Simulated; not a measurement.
Calculated with an electronic-structure code (gas phase, PBE0-D4/def2-TZVP geometries, no zero-point term in ΔE). CCSD(T)/CBS is the MP2 limit (def2-TZVPP, def2-QZVPP) plus CCSD(T) − MP2 in def2-TZVPP, frozen cores. This one scheme is used for every species, atoms too. No spin–orbit coupling; open shells (•) take unrestricted orbitals. Spin–orbit coupling would lower the free atoms: a little for C, S. One conformer a species, not always the lowest.

Consider the atomization: `C=C=NCS` → 3 C• + 5 H• + N• + S•.

```csv
species,SCS-MP2/def2-TZVPP energy (Eh)
`C=C=NCS`,-569.35792
C•,-37.76105
H•,-0.49981
N•,-54.49155
S•,-397.61834
```

Problem. Work out ΔE.

Solution. ΔE = 5 × (-0.49981) + 3 × (-37.76105) + (-54.49155) + (-397.61834) − (-569.35792) = 1.46583 Eh = +39.89 eV. CCSD(T)/CBS gives +40.43 eV.

Largest T1 diagnostic among the species: 0.013.

From PBE to PBE0 (25 % exact exchange), in def2-TZVPP and without D4, ΔE moves by −1.13 eV: exact exchange takes away binding that semilocal exchange gives to molecules. In def2-TZVPP, CCSD(T) changes the Hartree–Fock value by +11.24 eV (the triples alone add +0.83 eV) and MP2 changes it by +12.10 eV; breaking electron pairs costs correlation energy, which Hartree–Fock lacks. The D4 term adds +0.32 eV with B3LYP and +0.17 eV with PBE0; it sums over pairs of atoms, weighted by their polarisabilities, and B3LYP, whose exchange is more repulsive, gets the larger term.

B3LYP here is the variant with VWN-RPA as its local correlation; programs differ in this.

For atomizations the MP2-based limit and the directly extrapolated one differ by several kJ/mol either way, and by 10 to 25 for some Ge, Se and Sn compounds, so smaller differences from it don't rank the levels.

Wall-clock times of runs on species here (10 atoms): PBE0-D4/def2-TZVPP single point, 3.1 s; MP2/def2-QZVPP single point, 32 s; PBE0-D4/def2-TZVP relaxation, 37 s; CCSD(T)/def2-TZVPP single point, 1.7 min. They ran on 4 threads of Arm Neoverse V1. The hosts were shared, so the times are rough. The program was a development build.
